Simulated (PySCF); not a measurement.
# NMR data sheet: C3H7NO2

```
Formula                               : C3H7NO2
SMILES                                : CC(C)[N+](=O)[O-]
InChI                                 : InChI=1S/C3H7NO2/c1-3(2)4(5)6/h3H,1-2H3
Point group of the computed structure : C1
Degrees of unsaturation               : 1
Carbon signals                        : 2
Proton signals                        : 2
```

Numbering as in the mapped SMILES `[CH3:1][CH:2]([CH3:3])[N+:4](=[O:5])[O-:6]`. Hydrogens are named by the atom that carries them.

Theoretical values (PySCF): structure optimised with PBE0-D3(BJ)/def2-TZVP, shieldings: GIAO B97-2/pcSseg-2. Gas phase, non-relativistic, a single conformation, equivalent nuclei averaged.

References, each an isolated molecule treated in the same way: 1H (σ = 31.64 ppm), 13C (σ = 185.38 ppm) vs TMS; 15N (σ = 261.75 ppm) against NH3; 17O (σ = 327.66 ppm) vs H2O.

```tsv
carbon	δC, type	δH (multiplicity)	HMBC from (2–3 bonds)	span of the C tensor (ppm)
C1/C3	23.5, CH3	1.43 (d)	H(C2), H(C1)/H(C3)	37
C2	83.9, CH	4.59 (sept)	H(C1)/H(C3)	89
```

Other nuclei:
| atoms | nucleus | environment | δ (ppm) | σ (ppm) |
| --- | --- | --- | --- | --- |
| N4 | 15N | nitrogen bonded to C, 2 O | 430.0 | -168.3 |
| O5/O6 | 17O | oxygen bonded to N | 643.0 | -315.3 |

Carbon types of the structure: 1 × CH, 2 × CH3, which accounts for all hydrogens. δC 83.9: sp3 CH bonded to N; pulled downfield by the heteroatom. δC 23.5: methyl carbon; aliphatic region, no heteroatom directly attached. δH 4.59: hydrogen on an sp3 CH bonded to N; its carbon carries N, which withdraws density. δH 1.43: hydrogen on a methyl carbon.

Shifts are as computed. Against solution values, carbons near 30 ppm lie about +3 ppm off and those near 130 ppm about +7 ppm. Of 1211 compounds with measured shifts, 218 miss one by over three times the rms of a fit or turn the order of signals round; such compounds aren't used in these exercises. Unscaled 17O shifts of doubly bonded oxygen tend to come out too high, by tens of ppm or more. Experimental scales use liquid or dissolved standards, which lie at an offset from isolated NH3 (liquid NH3: subtract about 20 ppm) and H2O (liquid H2O: subtract about 36 ppm). Unscaled 15N shifts of sp2 nitrogen come out 20 to 40 ppm too high even then. Multiplicities follow the n + 1 count of equivalent neighbours, as no J values were calculated; m marks all less simple cases, F and P coupling included.

The B97-2/pcSseg-2 NMR shielding run behind this (13 atoms in its input) needed 45 s of wall time on one thread of Intel Xeon Platinum 8488C, with a peak memory of 1.4 GiB. The host was shared, so the time is rough.
